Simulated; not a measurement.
Stretching the P1–P2 bond in P2 (multiplicity 1 held). Energies count from the point at 1.889 Å.


Signs of static correlation in 6-31G, with CASSCF(10,8), from runs.

| R (Å) | T1 of restricted CCSD | ⟨S²⟩ of UHF | largest double amplitude of restricted CCSD | weight of the CASSCF reference in MRCISD | CASSCF natural occupations |
|---|---|---|---|---|---|
| 1.512 | 0.007 | 0.000 | 0.094 | 0.974 | 2.00 1.98 1.98 1.95 1.95 0.06 0.06 0.02 |
| 1.701 | 0.009 | 0.000 | 0.121 | 0.974 | 1.99 1.98 1.98 1.93 1.93 0.08 0.08 0.02 |
| 1.889 | 0.012 | 0.810 | 0.152 | 0.974 | 1.99 1.98 1.97 1.90 1.90 0.11 0.11 0.03 |
| 2.078 | 0.015 | 1.329 | 0.190 | 0.974 | 1.99 1.98 1.95 1.86 1.86 0.15 0.15 0.05 |
| 2.267 | 0.019 | 1.699 | 0.239 | 0.974 | 1.99 1.99 1.93 1.80 1.80 0.21 0.21 0.07 |
| 2.551 | (withheld) | 2.241 | 0.353 | 0.973 | 2.00 1.99 1.87 1.63 1.63 0.38 0.38 0.13 |
| 2.834 | 0.033 | 2.618 | (withheld) | 0.973 | 2.00 1.99 1.75 1.39 1.39 0.61 0.61 0.26 |
| 3.307 | 0.047 | 2.881 | 0.851 | 0.975 | 2.00 2.00 1.46 1.14 1.14 0.86 0.86 0.54 |
| 3.779 | 0.053 | 2.964 | 0.947 | 0.976 | 2.00 2.00 1.26 1.06 1.06 0.94 0.94 0.74 |
| 4.346 | 0.054 | 2.992 | 0.976 | 0.977 | 2.00 2.00 1.13 1.02 1.02 0.98 0.98 0.87 |
| 5.102 | 0.051 | 2.999 | 0.979 | 0.977 | 2.00 2.00 1.05 1.01 1.01 0.99 0.99 0.95 |
| 6.046 | 0.047 | 3.000 | 0.972 | 0.977 | 2.00 2.00 1.01 1.00 1.00 1.00 1.00 0.99 |
| 7.558 | 0.045 | 3.000 | 0.965 | 0.977 | 2.00 2.00 1.00 1.00 1.00 1.00 1.00 1.00 |

Q: Some entries are withheld; supply them.

A: 
- 2.551, T1 of restricted CCSD: 0.025
- 2.834, largest double amplitude of restricted CCSD: 0.547

Doubts at one or more of the structures used: a restricted determinant that unrestricted orbitals would lower (R-CCSD(T)/6-31G); other coupled-cluster roots lie near (R-CCSD(T)/6-31G); T1 above 0.05 (R-CCSD(T)/6-31G, U-CCSD(T)/6-31G); a spin-contaminated determinant (U-CCSD(T)/6-31G); the program's own flag: large difference (U-CCSD(T)/6-31G).
